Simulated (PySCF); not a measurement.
# Checking a proposed structure

A compound C7H7F gives the data below (simulated from a calculation) and was assigned the structure `Cc1ccc(F)cc1`.

13C{1H} NMR (computed): δ 172.2 (C), 138.2 (CH), 134.2 (CH), 132.9 (C), 129.4 (CH), 120.7 (CH), 18.9 (CH3).

1H NMR (400 MHz, computed): δ 7.43 (m, 1H), 7.43 (m, 1H), 7.25 (m, 1H), 7.20 (m, 1H), 2.37 (s, 3H).

- shielding tensors at B97-2/pcSseg-2 (GIAO)
- structure optimised with PBE0-D3(BJ)/def2-TZVP
- program: PySCF
- no relativistic terms, in vacuum, one conformer, one averaged value for each set of equivalent atoms

Chemical shifts δ = σref − σ; TMS for 1H, 13C, all at this level.

**Question.** Compare with the shifts computed for the proposed structure, pairing carbons in order of shift.

**Answer.** Mapped SMILES: `[CH3:1][c:2]1[cH:3][cH:4][c:5]([F:6])[cH:7][cH:8]1`; H(Xn) means a hydrogen on atom n.

```csv
atom,computed for proposal,given list,difference
C5,171.5,172.2,-0.7
C2,140.3,138.2,+2.1
C3,137.3,134.2,+3.1
C8,137.3,132.9,+4.4
C4,121.2,129.4,-8.2
C7,121.2,120.7,+0.5
C1,23.5,18.9,+4.6
```

The rms difference is 4.2 ppm and the largest -8.2 ppm at C4 (aromatic CH). The proposal also would give 5 carbon signals, not 7. The carbon types in order of shift don't match either: C, C, CH, CH, CH, CH, CH3 for the proposal against C, CH, CH, C, CH, CH, CH3 in the data. The proposal doesn't fit.

**Question.** Which isomer fits?

**Answer.** 2-fluorotoluene (Cc1ccccc1F).

1. Carbon types of the structure: 2 × C, 4 × CH, 1 × CH3, which accounts for all hydrogens.
2. δC 172.2: aromatic carbon bearing fluorine; the electronegative substituent deshields the carbon that carries it.
3. δC 138.2, 134.2, 129.4, 120.7: aromatic CH.
4. δC 132.9: substituted aromatic carbon.
5. δH 2.37: hydrogen on a methyl carbon on an aromatic ring; benzylic-type position, deshielded by the ring.

Other isomers checked: Cc1cccc(F)c1 (rms 5.6 ppm); FCc1ccccc1 (rms 28.3 ppm).

This is the structure that produced the data.

Splittings by 19F in the carbon and heteronuclear signals aren't shown, as no couplings were computed. Shifts are as computed. Against solution values, carbons near 30 ppm lie about +3 ppm off and those near 130 ppm about +7 ppm. Of 1309 compounds with measured shifts, 239 miss one by over three times the rms of a fit or turn the order of signals round; such compounds aren't used in these exercises. Multiplicities follow the n + 1 count of equivalent neighbours, as no J values were calculated; m marks all less simple cases, F and P coupling included.

Time and hardware: 4 timed runs behind this (B97-2/pcSseg-2 NMR shielding; inputs of 15 atoms) took 33 s to 2 min of wall time each, on 2 threads of various AMD EPYC and Intel Xeon processors. The hosts were shared with other jobs.
